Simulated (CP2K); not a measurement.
# H3O+ (oxonium) at BPBE-D4/SZV-GTH (core potential, ngrids 5)

What is the vertical electron affinity of H3O+ (oxonium) at BPBE-D4/SZV-GTH (core potential, ngrids 5)? 

The calculation is run with CP2K 2026.2.

2 further runs of the same task are left out: 2 set aside as unsound or not needed.

### 1 Starting point

H3O+: 4 atoms, total charge +1, spin state singlet. SMILES: `[OH3+]`. The shape is that of a PBE0-D4/def2-TZVP optimisation.

Bond lengths: O1–H2 0.978 Å, O1–H3 0.978 Å, O1–H4 0.978 Å. Angles: H2–O1–H3 113.0°, H2–O1–H4 113.0°, H3–O1–H4 113.0°.

### 2 The energy at BPBE-D4/SZV-GTH (core potential, ngrids 5)

Contents of qs.inp:

```
&FORCE_EVAL
  METHOD QS
  &DFT
    BASIS_SET_FILE_NAME GTH_BASIS_SETS
    POTENTIAL_FILE_NAME GTH_POTENTIALS
    CHARGE 1
    MULTIPLICITY 1
    ! Quickstep
    &QS
      METHOD GAPW
      EPS_DEFAULT 1.0E-10
    &END
    &MGRID
      CUTOFF 320
      REL_CUTOFF 60
      NGRIDS 5
    &END
    &POISSON
      PERIODIC NONE
      POISSON_SOLVER MULTIPOLE
    &END
    &SCF
      SCF_GUESS ATOMIC
      EPS_SCF 1.0E-06
      MAX_SCF 150
      ADDED_MOS 5
      &DIAGONALIZATION
        ALGORITHM STANDARD
      &END
      &MIXING
        METHOD BROYDEN_MIXING
        ALPHA 0.3
        NBUFFER 8
      &END
    &END
    &XC
      &XC_FUNCTIONAL
        &GGA_X_B88
        &END
        &GGA_C_PBE
        &END
      &END
      &VDW_POTENTIAL
        POTENTIAL_TYPE PAIR_POTENTIAL
        &PAIR_POTENTIAL
          TYPE DFTD4
          REFERENCE_FUNCTIONAL BPBE
        &END
      &END
    &END
    ! extra output
    &PRINT
      &MOMENTS
        PERIODIC F
        REFERENCE COM
        MAX_MOMENT 1
      &END
      &MO ON
        ENERGIES T
        OCCUPATION_NUMBERS T
        NDIGITS 6
        &EACH
          QS_SCF 0
        &END
        ADD_LAST NUMERIC
      &END
      &HIRSHFELD OFF
      &END
    &END
  &END
  &SUBSYS
    ! box in angstrom
    &CELL
      ABC [angstrom] 7.6 8.4 8.6
      PERIODIC NONE
    &END
    &COORD
      O      0.181970    -0.056700    -0.052760
      H      0.219060     0.918440     0.015140
      H     -0.408890    -0.368290    -0.767380
      H      0.007860    -0.493450     0.805020
    &END
    &TOPOLOGY
      &CENTER_COORDINATES
      &END
    &END
    &KIND O
      BASIS_SET SZV-GTH-q6
      POTENTIAL GTH-PBE-q6
    &END
    &KIND H
      BASIS_SET SZV-GTH-q1
      POTENTIAL GTH-PBE-q1
    &END
  &END
&END
&GLOBAL
  PROJECT qs
  RUN_TYPE ENERGY
  PRINT_LEVEL MEDIUM
&END
```

The run is started by

```sh
$ OMP_NUM_THREADS=1 cp2k.psmp -i qs.inp -o qs.out
```

Standard output:

```text
CP2K| version string:                                       CP2K version 2026.2
[...]
 GLOBAL| Method name                                                        CP2K
[...]
 GLOBAL| Run type                                                         ENERGY
[...]
 *** WARNING in qs_environment.F:2210 :: More added MOs requested than     ***
 *** available. The full set of unoccupied MOs will be used. Use           ***
 *** 'ADDED_MOS -1' to always use all available MOs and to get rid of this ***
[...]
 DFT| Spin restricted Kohn-Sham (RKS) calculation                            RKS
 DFT| Multiplicity                                                             1
[...]
 DFT| Charge                                                                   1
[...]
 FUNCTIONAL| GGA_X_B88:
[...]
 FUNCTIONAL| GGA_C_PBE:
[...]
 QS| Method:                                                                GAPW
[...]
 QS| Density cutoff [a.u.]:                                                160.0
[...]
 QS| Relative density cutoff [a.u.]:                                        30.0
[...]
                             - Atoms:                                          4
[...]
                             - Spherical basis functions:                      7
[...]
 Number of electrons:                                                          8
[...]
     1 NoMix/Diag. 0.30E+00    0.4     0.87267872       -16.7977530439 -1.68E+01
[...]
    19 Broy./Diag. 0.30E+00    0.5     0.00000090       -17.3042803553  3.33E-05
  *** SCF run converged in    19 steps ***
[...]
  Overlap energy of the core charge distribution:               0.00000004751822
  Self energy of the core charge distribution:                -45.75762895560705
  Core Hamiltonian energy:                                     12.78640652485350
  Hartree energy:                                              22.21506953883020
  Exchange-correlation energy:                                 -3.98840369430790
  Dispersion energy:                                           -0.00040772792027
[...]
                     Mulliken Population Analysis
 #  Atom  Element  Kind  Atomic population                           Net charge
       1     O        1          6.780335                             -0.780335
       2     H        2          0.406561                              0.593439
       3     H        2          0.406544                              0.593456
       4     H        2          0.406560                              0.593440
 # Total charge                              8.000000                  1.000000
[...]
  Dipole moment [Debye]
    X= -0.2045849E+01 Y=  0.6375008E+00 Z=  0.5929385E+00  Total=      2.2233941
 ENERGY| Total FORCE_EVAL ( QS ) energy [hartree]            -17.304280355287613
[...]
```

Run time: 9 s. Hardware: 1 thread of Arm Neoverse V2, shared host; peak memory 0.65 GiB.

### 3 Doublet neutral H3O

Contents of gas.inp:

```
&GLOBAL
 PROJECT gas
 RUN_TYPE ENERGY
 PRINT_LEVEL MEDIUM
&END GLOBAL

&FORCE_EVAL
 METHOD QUICKSTEP
 &DFT
  BASIS_SET_FILE_NAME GTH_BASIS_SETS
  POTENTIAL_FILE_NAME GTH_POTENTIALS
  MULTIPLICITY 2
  LSD T
  &QS
   METHOD GAPW
   EPS_DEFAULT 1.0E-10
  &END QS
  &MGRID
   CUTOFF 320
   REL_CUTOFF 60
   NGRIDS 5
  &END MGRID
  &POISSON
   PERIODIC NONE
   POISSON_SOLVER MULTIPOLE
  &END POISSON
  &SCF
   SCF_GUESS ATOMIC
   EPS_SCF 1.0E-05
   MAX_SCF 40
   &OT
    MINIMIZER DIIS
    PRECONDITIONER FULL_ALL
   &END OT
   &OUTER_SCF
    EPS_SCF 1.0E-05
    MAX_SCF 2
   &END OUTER_SCF
  &END SCF
  &XC
   &XC_FUNCTIONAL
    &GGA_X_B88
    &END GGA_X_B88
    &GGA_C_PBE
    &END GGA_C_PBE
   &END XC_FUNCTIONAL
   &VDW_POTENTIAL
    POTENTIAL_TYPE PAIR_POTENTIAL
    &PAIR_POTENTIAL
     TYPE DFTD4
     REFERENCE_FUNCTIONAL BPBE
    &END PAIR_POTENTIAL
   &END VDW_POTENTIAL
  &END XC
  &PRINT
   &MOMENTS
    PERIODIC F
    REFERENCE COM
    MAX_MOMENT 1
   &END MOMENTS
   &MO_CUBES
    NLUMO 2
    NHOMO -1
    WRITE_CUBE F
   &END MO_CUBES
   &HIRSHFELD OFF
   &END HIRSHFELD
  &END PRINT
 &END DFT
 &SUBSYS
  &CELL
   ABC 7.6 8.4 8.6
   PERIODIC NONE
  &END CELL
  &COORD
   O      0.181970    -0.056700    -0.052760
   H      0.219060     0.918440     0.015140
   H     -0.408890    -0.368290    -0.767380
   H      0.007860    -0.493450     0.805020
  &END COORD
  &TOPOLOGY
   &CENTER_COORDINATES
   &END CENTER_COORDINATES
  &END TOPOLOGY
  &KIND O
   BASIS_SET SZV-GTH-q6
   POTENTIAL GTH-PBE-q6
  &END KIND
  &KIND H
   BASIS_SET SZV-GTH-q1
   POTENTIAL GTH-PBE-q1
  &END KIND
 &END SUBSYS
&END FORCE_EVAL
```

The run is started by

```sh
$ OMP_NUM_THREADS=1 cp2k.psmp -i gas.inp > gas.out 2>&1
```

Standard output:

```text
CP2K| version string:                                       CP2K version 2026.2
[...]
 GLOBAL| Method name                                                        CP2K
[...]
 GLOBAL| Run type                                                         ENERGY
[...]
 DFT| Spin unrestricted (spin-polarized) Kohn-Sham calculation               UKS
 DFT| Multiplicity                                                             2
[...]
 DFT| Charge                                                                   0
[...]
 FUNCTIONAL| GGA_X_B88:
[...]
 FUNCTIONAL| GGA_C_PBE:
[...]
 QS| Method:                                                                GAPW
[...]
 QS| Density cutoff [a.u.]:                                                160.0
[...]
 QS| Relative density cutoff [a.u.]:                                        30.0
[...]
                             - Atoms:                                          4
[...]
                             - Spherical basis functions:                      7
[...]
 Number of electrons:                                                          5
[...]
     1 OT DIIS     0.15E+00    0.7     0.37901299       -15.4768472641 -1.55E+01
[...]
     4 OT DIIS     0.15E+00    0.7     0.00000104       -17.3938900757 -1.97E-09
  *** SCF run converged in     4 steps ***
[...]
  Overlap energy of the core charge distribution:               0.00000004751822
  Self energy of the core charge distribution:                -45.75762895560705
  Core Hamiltonian energy:                                     13.85126088716590
  Hartree energy:                                              21.56989956173155
  Exchange-correlation energy:                                 -4.46341202029178
  Dispersion energy:                                           -0.00077921244017
[...]
                     Mulliken Population Analysis
 #  Atom  Element  Kind  Atomic population (alpha,beta) Net charge  Spin moment
       1     O        1         3.378064     3.275667    -0.653731     0.102398
       2     H        2         0.540777     0.241444     0.217778     0.299333
       3     H        2         0.540548     0.241425     0.218026     0.299123
       4     H        2         0.540610     0.241464     0.217927     0.299146
 # Total charge and spin        5.000000     4.000000    -0.000000     1.000000
[...]
  Dipole moment [Debye]
    X= -0.8196671E+00 Y=  0.2544579E+00 Z=  0.2371766E+00  Total=      0.8904245
[...]
 HOMO - LUMO gap [eV] :   12.857140
 ENERGY| Total FORCE_EVAL ( QS ) energy [hartree]            -17.393890075729875
[...]
```

Run time: 31 s. Hardware: 1 thread of Arm Neoverse V2, shared host; peak memory 0.5 GiB.

### 4 Summary of results

At BPBE-D4/SZV-GTH (core potential, ngrids 5):

```
                                           quantity         value
                         singlet H3O+: total energy  -17.30428 Eh
                          singlet H3O+: HOMO energy     -19.94 eV
                          singlet H3O+: LUMO energy      -7.03 eV
                        singlet H3O+: HOMO–LUMO gap      12.91 eV
                    singlet H3O+: dispersion energy  -1.07 kJ/mol
                  doublet neutral H3O: total energy  -17.39389 Eh
                 doublet neutral H3O: dipole moment        0.89 D
             doublet neutral H3O: dispersion energy  -2.05 kJ/mol
                          doublet neutral H3O: ⟨S²⟩         0.751
vertical electron affinity (to the doublet neutral)      2.438 eV
```

What this shows: At fixed nuclei the extra electron is bound by 2.44 eV (56 kcal/mol). In a minimal basis such a difference can be off by several eV, whatever the method.
